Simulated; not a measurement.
Nudged elastic band run: CH₅B

The input (input.yaml):

```yaml
crystal:
  periodic: [false, false, false]
  atoms:
    - { symbol: B, position_ang: [0.443332, -0.012932, 0.04247] }
    - { symbol: C, position_ang: [0.807959, -0.071473, 1.554899] }
    - { symbol: H, position_ang: [-0.007797, -0.381331, 2.226368] }
    - { symbol: H, position_ang: [1.731764, -0.621524, 1.792656] }
    - { symbol: H, position_ang: [1.01668, 0.994088, 1.80449] }
    - { symbol: H, position_ang: [1.301107, -0.087981, -0.807266] }
    - { symbol: H, position_ang: [-0.694546, 0.181153, -0.318315] }
basis:
  gaussian: { orbitals: def2-SVP }
hamiltonian:
  xc: b3lyp
neb:
  order_check: false
  images: 5
  f_tol: 0.05
  max_iterations: 60
  final_atoms:
    - { symbol: B, position_ang: [-0.21883808, 0.04332282, -1.32135501] }
    - { symbol: C, position_ang: [1.17680066, -0.10693186, 1.63558553] }
    - { symbol: H, position_ang: [0.2727058, -0.60606876, 2.01234472] }
    - { symbol: H, position_ang: [2.05958379, -0.50084521, 2.15935529] }
    - { symbol: H, position_ang: [1.09926942, 0.97610649, 1.80659975] }
    - { symbol: H, position_ang: [1.29610423, -0.3062136, 0.55563269] }
    - { symbol: H, position_ang: [-1.08712681, 0.5006301, -0.55286097] }
  initial_path:
    images:
      - { positions_ang: [[0.443332, -0.012932, 0.04247], [0.807959, -0.071473, 1.554899], [-0.007797, -0.381331, 2.226368], [1.731764, -0.621524, 1.792656], [1.01668, 0.994088, 1.80449], [1.301107, -0.087981, -0.807266], [-0.694546, 0.181153, -0.318315]] }
      - { positions_ang: [[0.29699976, -0.00425976, 0.02729475], [0.89104656, -0.05033664, 1.5221909], [0.01273453, -0.35889543, 2.09076084], [1.76058661, -0.65697383, 1.80311605], [1.10922171, 0.99840431, 1.81571914], [1.3320325, -0.0573007, -0.55060413], [-0.80412268, 0.12936203, -0.41317555]] }
      - { positions_ang: [[0.15066752, 0.00441249, 0.01211949], [0.97413413, -0.02920027, 1.4894828], [0.03326607, -0.33645985, 1.95515368], [1.78940922, -0.69242365, 1.81357611], [1.20176343, 1.00272063, 1.82694828], [1.36295799, -0.0266204, -0.29394226], [-0.91369935, 0.07757106, -0.50803609]] }
      - { positions_ang: [[0.00433528, 0.01308473, -0.00305576], [1.05722169, -0.00806391, 1.45677469], [0.0537976, -0.31402428, 1.81954652], [1.81823182, -0.72787348, 1.82403616], [1.29430514, 1.00703694, 1.83817742], [1.39388349, 0.0040599, -0.03728039], [-1.02327603, 0.0257801, -0.60289664]] }
      - { positions_ang: [[-0.07005584, 0.02316409, -0.44248885], [1.09708135, -0.04101989, 1.51637831], [0.126767, -0.41137244, 1.88381258], [1.89868248, -0.65219739, 1.9358092], [1.22929323, 0.99672679, 1.82765153], [1.3612904, -0.0993646, 0.16035731], [-1.04455962, 0.18406343, -0.58621808]] }
      - { positions_ang: [[-0.14444696, 0.03324346, -0.88192193], [1.136941, -0.07397587, 1.57598192], [0.1997364, -0.5087206, 1.94807865], [1.97913313, -0.5765213, 2.04758225], [1.16428133, 0.98641664, 1.81712564], [1.32869732, -0.2027891, 0.357995], [-1.06584322, 0.34234677, -0.56953952]] }
      - { positions_ang: [[-0.21883808, 0.04332282, -1.32135501], [1.17680066, -0.10693186, 1.63558553], [0.2727058, -0.60606876, 2.01234472], [2.05958379, -0.50084521, 2.15935529], [1.09926942, 0.97610649, 1.80659975], [1.29610423, -0.3062136, 0.55563269], [-1.08712681, 0.5006301, -0.55286097]] }
```

Run as:

```bash
$ dft run input.yaml --threads 1 --pin off --max-ram 2048MiB --backend cpu --events-out ev --progress --plain --runs-dir out
```

Output, in part (warnings, iteration lines, the closing report on the highest movable image, with atoms numbered from 0):

```
NEB end point (image 0): max|allowed force component| = 9.885e-3 eV/Å (the criterion of neb.relax_end_points is 1.000e-2)
NEB end point (image 6): max|allowed force component| = 7.749e-3 eV/Å (the criterion of neb.relax_end_points is 1.000e-2)
NEB iter   1: max|band force component| = 1.146e1 eV/Å  barrier→ = 6.3904 eV  barrier← = 2.5688 eV  Δτ_max = 0.1909 Å  (158 SCF iters)
NEB iter   2: max|band force component| = 3.465e0 eV/Å  barrier→ = 4.8512 eV  barrier← = 1.0297 eV  Δτ_max = 0.1973 Å  (134 SCF iters)
NEB iter   3: max|band force component| = 3.775e0 eV/Å  barrier→ = 4.4508 eV  barrier← = 0.6293 eV  Δτ_max = 0.0986 Å  (127 SCF iters)
NEB iter   4: max|band force component| = 1.272e0 eV/Å  barrier→ = 4.2190 eV  barrier← = 0.3975 eV  Δτ_max = 0.1993 Å  (124 SCF iters)
NEB iter   5: max|band force component| = 2.198e0 eV/Å  barrier→ = 4.2536 eV  barrier← = 0.4321 eV  Δτ_max = 0.1009 Å  (124 SCF iters)
NEB iter   6: max|band force component| = 1.126e0 eV/Å  barrier→ = 4.2486 eV  barrier← = 0.4271 eV  Δτ_max = 0.0874 Å  (124 SCF iters)
NEB iter   7: max|band force component| = 4.467e-1 eV/Å  barrier→ = 4.2246 eV  barrier← = 0.4031 eV  CI = image 3  Δτ_max = 0.0998 Å  (119 SCF iters)
NEB iter   8: max|band force component| = 2.621e-1 eV/Å  barrier→ = 4.2156 eV  barrier← = 0.3940 eV  CI = image 3  Δτ_max = 0.0997 Å  (123 SCF iters)
NEB iter   9: max|band force component| = 2.289e-1 eV/Å  barrier→ = 4.2141 eV  barrier← = 0.3926 eV  CI = image 3  Δτ_max = 0.0510 Å  (121 SCF iters)
NEB iter  10: max|band force component| = 4.078e-1 eV/Å  barrier→ = 4.2152 eV  barrier← = 0.3937 eV  CI = image 3  Δτ_max = 0.0257 Å  (114 SCF iters)
NEB iter  11: max|band force component| = 7.266e-2 eV/Å  barrier→ = 4.2139 eV  barrier← = 0.3924 eV  CI = image 3  Δτ_max = 0.0512 Å  (114 SCF iters)
NEB iter  12: max|band force component| = 2.899e-2 eV/Å  barrier→ = 4.2140 eV  barrier← = 0.3925 eV  CI = image 3  Δτ_max = 0.0000 Å  (217 SCF iters)
Total energy: -1788.94166183 eV, -65.7423934839 hartree
Atom 0 at     0.223834    -0.057097    -0.544176 Å, force    -0.003168    -0.002160     0.001805 eV/Å
Atom 1 at     0.949455    -0.039243     1.443874 Å, force     0.012733     0.011014     0.008611 eV/Å
Atom 2 at     0.129932    -0.583712     1.929714 Å, force    -0.002255    -0.003124    -0.002982 eV/Å
Atom 3 at     1.925667    -0.435998     1.761124 Å, force    -0.004960    -0.002873     0.003215 eV/Å
Atom 4 at     0.891167     1.041206     1.627784 Å, force    -0.003021    -0.001445    -0.000419 eV/Å
Atom 5 at     1.242076    -0.406329     0.179975 Å, force     0.004681    -0.003810    -0.009205 eV/Å
Atom 6 at    -0.763631     0.481174    -0.102994 Å, force    -0.004010     0.002398    -0.001025 eV/Å
Dipole moment:     0.024654     0.086319     0.547648 e Å
```

It converged. Neighbouring images differ by up to 2.2 eV, so the band resolves the path poorly. A vibrational analysis at the climbing image gives one clearly imaginary mode, 973i cm⁻¹: a first-order saddle point. The orbitals stay closed-shell, which can raise the energy where a bond breaks towards radicals; this wasn't checked here.

Final band (atoms are numbered from 1 in the order of the input):

```json
{"image": "0", "path coordinate (Å)": "0.00", "energy (eV)": "0.00", "B1–C2 (Å)": "1.56", "B1–H6 (Å)": "1.21", "C2–H6 (Å)": "2.41"}
{"image": "1", "path coordinate (Å)": "0.62", "energy (eV)": "0.07", "B1–C2 (Å)": "1.55", "B1–H6 (Å)": "1.20", "C2–H6 (Å)": "2.32"}
{"image": "2", "path coordinate (Å)": "1.24", "energy (eV)": "2.05", "B1–C2 (Å)": "1.67", "B1–H6 (Å)": "1.15", "C2–H6 (Å)": "1.78"}
{"image": "3", "path coordinate (Å)": "1.86", "energy (eV)": "4.21", "B1–C2 (Å)": "2.12", "B1–H6 (Å)": "1.30", "C2–H6 (Å)": "1.35"}
{"image": "4", "path coordinate (Å)": "2.31", "energy (eV)": "3.94", "B1–C2 (Å)": "2.51", "B1–H6 (Å)": "1.67", "C2–H6 (Å)": "1.14"}
{"image": "5", "path coordinate (Å)": "2.77", "energy (eV)": "3.83", "B1–C2 (Å)": "2.92", "B1–H6 (Å)": "2.09", "C2–H6 (Å)": "1.11"}
{"image": "6", "path coordinate (Å)": "3.22", "energy (eV)": "3.82", "B1–C2 (Å)": "3.27", "B1–H6 (Å)": "2.44", "C2–H6 (Å)": "1.10"}
```

Time of the run: 68 s on 1 thread of Arm Neoverse V1 (shared host), peak memory 0.095 GiB.
